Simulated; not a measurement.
Results of r²SCAN0 (plane waves, PAW) for rock-salt MgSe.

Settings: plane-wave cutoff 600 eV, 8×8×8 k mesh, finite displacements, scalar-relativistic PAW data made under PBE.

Cell (relaxed at this level):

```yaml
crystal:
  lattice:
    - [0.00000, 2.72596, 2.72596]
    - [2.72596, 0.00000, 2.72596]
    - [2.72596, 2.72596, 0.00000]
  atoms:
    - { symbol: Mg, position: [0.00000, 0.00000, 0.00000] }
    - { symbol: Se, position: [0.50000, 0.50000, 0.50000] }
```

Predict the TO(Γ) frequency.


TO(Γ) frequency: 185 cm⁻¹
